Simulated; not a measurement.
**Relaxing CsSc3**

Theory: DFT PBE, scalar-relativistic, plane waves, PAW. Cutoff 420 eV, Γ-centred k mesh, Gaussian smearing, no spin polarisation in the final step.

A relaxed cell is given with its space group left out.

```
Cs Sc
1.0
     9.03001    0.00000    0.00000
    -4.51500    7.82022    0.00000
     0.00000    0.00000    5.01699
Cs Sc
2 6
Direct
  0.33333 0.66667 0.25000
  0.66667 0.33333 0.75000
  0.88530 0.77061 0.25000
  0.11470 0.88530 0.75000
  0.22939 0.11470 0.25000
  0.11470 0.22939 0.75000
  0.88530 0.11470 0.25000
  0.77061 0.88530 0.75000
```

Energies over the elements count from the elements' standard structures at the same level, with no empirical corrections.

**Question.** What space group does it have?

**Answer.** P6_3/mmc (No. 194). Conventional cell: a = 9.030 Å, c = 5.017 Å. Cs has 6 Sc at 4.24 Å, 6 Sc at 4.59 Å and 2 Cs at 5.02 Å; Sc is coordinated by 6 Sc at 3.08–3.11 Å.

**Question.** What is its formation energy per atom?

**Answer.** 0.66 eV/atom.

**Question.** Is it a metal?

**Answer.** Yes, bands cross the Fermi level on the 6×6×8 mesh.

The final run used a 6×6×8 mesh on its 8-atom cell and 0.10 eV smearing. For metals, differences of a few meV/atom aren't resolved. The cell came from a trial start, so CsSc3 may not exist in this structure.

Cost: 3 runs of about 7.5 core-minutes in all, on Arm Neoverse V1 (shared hosts).